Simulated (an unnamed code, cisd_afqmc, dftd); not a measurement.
Reaction: H2O (oxidane, SMILES O) → H2O+ (parent SMILES O, doublet) + e-
Each species at its own B3LYP-D3(BJ)/def2-TZVP minimum (unnamed code).

Quantity: adiabatic ionisation energy (0 K, harmonic B3LYP-D3(BJ) zero-point energies), in eV. UHF or UKS for unpaired electrons; spin-orbit terms are left out. Correlated methods leave the cores frozen. Rows without X2C or -DK are non-relativistic. AFQMC is phaseless with a CISD trial state; ± is one standard error, without the phaseless bias. Outlying blocks are dropped, and bars are widened where a walk drifts. Over all cases where full CI ran beside it in this data, AFQMC minus full CI had a median of +0.1 mEh and passed +0.4 mEh in a tenth of the cases. CBS(X,Y): correlation extrapolated as X^-3, Hartree-Fock from the larger set (Q,5: extrapolated as (X+1)exp(-9√X)). A bracket is a step between two methods taken in the basis named. Functionals run without relativity, which enters their misses. Double hybrids freeze cores in their MP2 part. '+ core + X2C': CCSD(T) terms for core correlation (cc-pwCVTZ) and scalar relativity (cc-pVTZ-DK). Full CI freezes restricted core orbitals, also for open shells; the composite that ends in it estimates full CI at the basis-set limit.

Measured: 12.62 eV (CCCBDB table in ASE).

```json
[
 {"level": "HF/cc-pV5Z", "program": "unnamed code", "adiabatic ionisation energy (eV)": "10.86", "error against that value": "-1.76"},
 {"level": "wB97X-V/def2-TZVPD", "program": "unnamed code", "adiabatic ionisation energy (eV)": "12.51", "error against that value": "-0.11"},
 {"level": "B2PLYP-D3(BJ)/def2-TZVPD", "program": "unnamed code + dftd3", "adiabatic ionisation energy (eV)": "12.50", "error against that value": "-0.12"},
 {"level": "B2GP-PLYP-D3(BJ)/def2-TZVPD", "program": "unnamed code + dftd3", "adiabatic ionisation energy (eV)": "12.49", "error against that value": "-0.13"},
 {"level": "B2GP-PLYP-D4/def2-TZVPD", "program": "unnamed code + dftd4", "adiabatic ionisation energy (eV)": "12.49", "error against that value": "-0.13"},
 {"level": "CCSD(T)/cc-pVDZ", "program": "unnamed code", "adiabatic ionisation energy (eV)": "11.76", "error against that value": "-0.86"},
 {"level": "CCSD(T)/cc-pV5Z", "program": "unnamed code", "adiabatic ionisation energy (eV)": "12.57", "error against that value": "-0.05"},
 {"level": "CCSDT(Q)/cc-pVDZ", "program": "unnamed code", "adiabatic ionisation energy (eV)": "11.77", "error against that value": "-0.85"},
 {"level": "CCSDT(Q)/cc-pVTZ", "program": "unnamed code", "adiabatic ionisation energy (eV)": "12.31", "error against that value": "-0.31"},
 {"level": "CCSDT(Q)/cc-pVQZ", "program": "unnamed code", "adiabatic ionisation energy (eV)": "12.49", "error against that value": "-0.13"},
 {"level": "AFQMC/CISD/cc-pVTZ", "program": "cisd_afqmc", "adiabatic ionisation energy (eV)": "12.31 ± 0.02", "error against that value": "-0.31"},
 {"level": "CCSD(T)/CBS(cc-pVQZ,cc-pV5Z) + [CCSDT(Q) - CCSD(T)]/cc-pVDZ + core + X2C", "program": "unnamed code", "adiabatic ionisation energy (eV)": "12.63", "error against that value": "0.01"},
 {"level": "CCSD(T)/CBS(cc-pVQZ,cc-pV5Z) + [AFQMC/CISD - CCSD(T)]/cc-pVTZ + core + X2C", "program": "unnamed code + cisd_afqmc", "adiabatic ionisation energy (eV)": "12.63 ± 0.02", "error against that value": "0.01"},
 {"level": "CCSD(T)/CBS(cc-pVQZ,cc-pV5Z) + [CCSDT(Q) - CCSD(T)]/cc-pVQZ + [FCI - CCSDT(Q)]/cc-pVDZ + core + X2C", "program": "unnamed code", "adiabatic ionisation energy (eV)": "12.63", "error against that value": "0.01"}
]
```
